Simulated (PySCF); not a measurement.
Predicted microwave data (PBE0-D3(BJ)/def2-SVP geometry optimisation, gas phase (PySCF 2.14.0)) for one isomer of C2H2Cl4:

* Rotational constants: A = 1868, B = 1103, C = 1042 MHz
* Dipole components: |μa| = 0.25 D, |μb| = 0.00 D, |μc| = 1.43 D
* Inertial defect: -243.68 u·Å²
* κ: -0.85

Question: Which structure is it? (One computed conformer of each.)
A. `[Cl:1][CH:2]([Cl:3])[CH:4]([Cl:5])[Cl:6]` with Cl1–C2–C4–Cl5 -66°
B. 1,1,1,2-tetrachloroethane (`ClCC(Cl)(Cl)Cl`)

Answer: B. It is ClCC(Cl)(Cl)Cl, an asymmetric top, point group Cs. The candidates at the same level (rigid rotor, commonest isotopes):

```json
{"SMILES": "ClC(Cl)C(Cl)Cl", "A (MHz)": "1784", "B (MHz)": "1141", "C (MHz)": "957.6", "μa (D)": "0.00", "μb (D)": "0.00", "μc (D)": "1.80", "Δ (u·Å²)": "-198.38", "point group": "C2", "rotor": "asymmetric top"}
{"SMILES": "ClCC(Cl)(Cl)Cl", "A (MHz)": "1868", "B (MHz)": "1103", "C (MHz)": "1042", "μa (D)": "0.25", "μb (D)": "0.00", "μc (D)": "1.43", "Δ (u·Å²)": "-243.68", "point group": "Cs", "rotor": "asymmetric top"}
```

`ClC(Cl)C(Cl)Cl` has C 8 % too low. In the right answer the mirror of this Cs structure is the ac plane, so μb vanishes by symmetry. No structure here is proved a minimum.

Cost: of two timed runs behind this (PBE0-D3(BJ)/def2-SVP geometry optimisation; inputs of 8 atoms), the shorter needed 21 s of wall time and the longer 26 s, on one thread (processor not recorded).
